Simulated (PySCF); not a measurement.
# Si3H8 (SMILES [SiH3][SiH2][SiH3]): levels of theory compared

We compute a comparison of 3 runs (HF/STO-3G, CAM-B3LYP/6-31G*, wB97M-V/6-31G*) of Si3H8. The job is set up through a Python script.

The calculation is run with PySCF 2.14.0.

1 further run of the same task is left out (set aside as unsound or not needed).

### Step 1. The molecule

Si3H8 has 11 atoms, charge 0, and is taken as a singlet. As SMILES, `[SiH3][SiH2][SiH3]`. The coordinates come from a PBE0-D4/def2-TZVP relaxation.

Bond lengths: Si1–Si2 2.338 Å, Si2–Si3 2.338 Å, Si1–H4 1.488 Å, Si1–H5 1.488 Å, Si1–H6 1.488 Å, Si2–H7 1.490 Å, Si2–H8 1.490 Å, Si3–H9 1.488 Å, Si3–H10 1.488 Å, Si3–H11 1.488 Å. Some angles: Si1–Si2–Si3 110.4°, Si1–Si2–H7 109.6°, Si1–Si2–H8 109.6°, Si3–Si2–H7 109.6°, Si3–Si2–H8 109.6°, Si2–Si1–H4 111.2°, Si2–Si1–H5 109.8°, Si2–Si1–H6 109.8°, Si2–Si3–H9 109.8°, Si2–Si3–H10 109.8°.

### Step 2. The energy at HF/STO-3G (run 1)

start.xyz

```xyz
11
H8Si3
Si    -1.292570     1.366730    -0.525270
Si    -0.462570    -0.807300    -0.296320
Si     1.631930    -0.774400     0.742750
H     -2.625850     1.367720    -1.185120
H     -0.354030     2.180440    -1.344070
H     -1.422540     2.000090     0.814640
H     -0.343400    -1.440160    -1.640160
H     -1.410380    -1.620800     0.516390
H      1.515950    -0.154940     2.090430
H      2.583820     0.031780    -0.068050
H      2.179610    -2.149160     0.894770
```

run.py

```python
from pyscf import gto, scf

mol = gto.Mole()
mol.atom = 'start.xyz'
mol.spin = 0
mol.max_memory = 1860
mol.basis = 'sto-3g'
mol.verbose = 4
mol.build()

mf = scf.RHF(mol)
mf.conv_tol = 1e-10
mf.kernel()
if not mf.converged:
    mf = mf.newton().run(mf.mo_coeff, mf.mo_occ)

energy = mf.e_tot
print('E = %.10f Eh' % energy)
```

On the command line:

```bash
OMP_NUM_THREADS=1 python run.py
```

What it wrote:

```text
PySCF version 2.14.0

[INPUT] num. atoms = 11
[INPUT] num. electrons = 50
[INPUT] charge = 0
[INPUT] spin (= nelec alpha-beta = 2S) = 0
[INPUT] symmetry False subgroup None
[INPUT] Mole.unit = angstrom
[INPUT] Symbol           X                Y                Z      unit          X                Y                Z       unit  Magmom
[INPUT]  1 Si    -1.292570000000   1.366730000000  -0.525270000000 AA   -2.442603296829   2.582745386227  -0.992616441450 Bohr   0.0
[INPUT]  2 Si    -0.462570000000  -0.807300000000  -0.296320000000 AA   -0.874130613440  -1.525575900361  -0.559963645231 Bohr   0.0
[INPUT]  3 Si     1.631930000000  -0.774400000000   0.742750000000 AA    3.083900754461  -1.463403910863   1.403594079021 Bohr   0.0
[INPUT]  4 H     -2.625850000000   1.367720000000  -1.185120000000 AA   -4.962137344189   2.584616215090  -2.239552224745 Bohr   0.0
[INPUT]  5 H     -0.354030000000   2.180440000000  -1.344070000000 AA   -0.669019739880   4.120434431047  -2.539924192244 Bohr   0.0
[INPUT]  6 H     -1.422540000000   2.000090000000   0.814640000000 AA   -2.688211001239   3.779622324481   1.539446490116 Bohr   0.0
[INPUT]  7 H     -0.343400000000  -1.440160000000  -1.640160000000 AA   -0.648931951176  -2.721507975554  -3.099453200467 Bohr   0.0
[INPUT]  8 H     -1.410380000000  -1.620800000000   0.516390000000 AA   -2.665231931564  -3.062868102695   0.975835673464 Bohr   0.0
[INPUT]  9 H      1.515950000000  -0.154940000000   2.090430000000 AA    2.864730318534  -0.292794165740   3.950340182575 Bohr   0.0
[INPUT] 10 H      2.583820000000   0.031780000000  -0.068050000000 AA    4.882712155174   0.060055496239  -0.128595862777 Bohr   0.0
[INPUT] 11 H      2.179610000000  -2.149160000000   0.894770000000 AA    4.118865958363  -4.061323797870   1.690870244477 Bohr   0.0

nuclear repulsion = 193.117837208941
number of shells = 23
number of NR pGTOs = 105
number of NR cGTOs = 35
basis = sto-3g
ecp = {}

******** <class 'pyscf.scf.hf.RHF'> ********
method = RHF
initial guess = minao
damping factor = 0
level_shift factor = 0
DIIS = <class 'pyscf.scf.diis.CDIIS'>
diis_start_cycle = 1
diis_space = 8
diis_damp = 0
SCF conv_tol = 1e-10
SCF conv_tol_grad = None
SCF max_cycles = 50
direct_scf = True
direct_scf_tol = 1e-13
Set gradient conv threshold to 1e-05
Initial guess from minao.
init E= -860.389312578607
  HOMO = -0.265646424585406  LUMO = 0.224354918640087  gap/eV = 13.33362
cycle= 1 E= -861.46736247683  delta_E= -1.08  |g|= 0.131  |ddm|= 3.23
  HOMO = -0.292552158665452  LUMO = 0.371178585169491  gap/eV = 18.06103
cycle= 2 E= -861.477279496881  delta_E= -0.00992  |g|= 0.0319  |ddm|= 0.288
  HOMO = -0.294286684196112  LUMO = 0.376716976243704  gap/eV = 18.25894
cycle= 3 E= -861.477913420878  delta_E= -0.000634  |g|= 0.00177  |ddm|= 0.0906
  HOMO = -0.294633502013932  LUMO = 0.376485108868755  gap/eV = 18.26207
cycle= 4 E= -861.477915107672  delta_E= -1.69e-06  |g|= 0.000324  |ddm|= 0.00399
  HOMO = -0.294689878608568  LUMO = 0.376486349660176  gap/eV = 18.26364
cycle= 5 E= -861.477915178603  delta_E= -7.09e-08  |g|= 3.61e-05  |ddm|= 0.000907
  HOMO = -0.294681016449727  LUMO = 0.376509310004055  gap/eV = 18.26402
cycle= 6 E= -861.477915179558  delta_E= -9.55e-10  |g|= 5.93e-06  |ddm|= 0.00011
  HOMO = -0.29468483665397  LUMO = 0.37650635060685  gap/eV = 18.26404
cycle= 7 E= -861.477915179584  delta_E= -2.64e-11  |g|= 1.12e-06  |ddm|= 1.77e-05
  HOMO = -0.294684617697287  LUMO = 0.376506733410315  gap/eV = 18.26405
Extra cycle  E= -861.477915179589  delta_E= -5.23e-12  |g|= 3.5e-07  |ddm|= 2.73e-06
converged SCF energy = -861.477915179589
E = -861.4779151796 Eh
```

Run time: 0.89 s. Hardware: 1 thread of Arm Neoverse V1, shared host; peak memory 0.1 GiB.

### Step 3. The energy at CAM-B3LYP/6-31G(d) (spherical functions) (run 2)

job.py

```python
from pyscf import gto, dft

molecule = gto.Mole()
molecule.atom = '''
Si      -1.292570       1.366730      -0.525270
Si      -0.462570      -0.807300      -0.296320
Si       1.631930      -0.774400       0.742750
H       -2.625850       1.367720      -1.185120
H       -0.354030       2.180440      -1.344070
H       -1.422540       2.000090       0.814640
H       -0.343400      -1.440160      -1.640160
H       -1.410380      -1.620800       0.516390
H        1.515950      -0.154940       2.090430
H        2.583820       0.031780      -0.068050
H        2.179610      -2.149160       0.894770
'''
molecule.charge = 0
molecule.basis = '6-31g*'
molecule.max_memory = 1860
molecule.verbose = 3
molecule.spin = 0
molecule.build()

mf = dft.RKS(molecule)
mf.xc = 'cam-b3lyp'
mf.grids.level = 5
mf.conv_tol = 1e-10
mf.kernel()
if not mf.converged:
    mf = mf.newton().run(mf.mo_coeff, mf.mo_occ)

etot = mf.e_tot
print('E(%s) = %.9f' % ('CAM-B3LYP', etot))
```

On the command line:

```bash
OMP_NUM_THREADS=1 python job.py
```

What it wrote:

```text
converged SCF energy = -873.212698177576
E(CAM-B3LYP) = -873.212698178
```

Wall time 30 s (1 thread of Arm Neoverse V1, shared host); peak memory 0.37 GiB.

### Step 4. The energy at wB97M-V/6-31G(d) (spherical functions) (run 3)

job.py

```python
from pyscf import gto, dft

molecule = gto.M(
    atom='''
Si      -1.292570       1.366730      -0.525270
Si      -0.462570      -0.807300      -0.296320
Si       1.631930      -0.774400       0.742750
H       -2.625850       1.367720      -1.185120
H       -0.354030       2.180440      -1.344070
H       -1.422540       2.000090       0.814640
H       -0.343400      -1.440160      -1.640160
H       -1.410380      -1.620800       0.516390
H        1.515950      -0.154940       2.090430
H        2.583820       0.031780      -0.068050
H        2.179610      -2.149160       0.894770
''',
    spin=0,
    verbose=3,
    charge=0,
    max_memory=1860,
    basis='6-31g*',
)

mf = dft.RKS(molecule, xc='wb97m-v')
mf.nlcgrids.level = 1
mf.conv_tol = 1e-10
mf.grids.level = 5
mf.kernel()
if not mf.converged:
    mf = mf.newton().run(mf.mo_coeff, mf.mo_occ)

energy = mf.e_tot
print('E = %.10f Eh' % energy)
```

On the command line:

```bash
OMP_NUM_THREADS=1 python job.py
```

What it wrote:

```text
converged SCF energy = -873.113900838707
E = -873.1139008387 Eh
```

It took 1.7 min on 1 thread of Arm Neoverse V1, shared host; peak memory 0.41 GiB.

### Step 5. Overview of the runs

| run | level | integration grid | nlc grid | energy (Eh) | dipole moment (D) | HOMO energy (eV) | LUMO energy (eV) | wall time |
| --- | --- | --- | --- | --- | --- | --- | --- | --- |
| 1 | HF/STO-3G | – | – | -861.477915 | 0.15 | -8.02 | 10.25 | 0.89 s |
| 2 | CAM-B3LYP/6-31G* (spherical functions) | 5 | – | -873.212698 | 0.09 | -9.17 | 1.24 | 30 s |
| 3 | wB97M-V/6-31G* (spherical functions) | 5 | 1 | -873.113901 | 0.07 | -9.92 | 1.85 | 1.7 min |

### Step 6. What came out

| quantity | value |
| --- | --- |
| run 3: total energy | -873.11390 Eh |
| run 3: dipole moment | 0.07 D |
| run 3: HOMO energy | -9.92 eV |
| run 3: LUMO energy | 1.85 eV |
| run 3: HOMO–LUMO gap | 11.77 eV |

What this shows: The dipole moment (its size) runs from 0.07 D (wB97M-V/6-31G*) to 0.15 D (HF/STO-3G). The two ends differ in method and basis. The HOMO–LUMO gap runs from 10.42 eV (CAM-B3LYP/6-31G*) to 18.26 eV (HF/STO-3G). Totals of different functionals can't be ranked against each other. In run 1 the basis is minimal, so the values are rough. All runs together took 2.2 min, the longest 1.7 min.
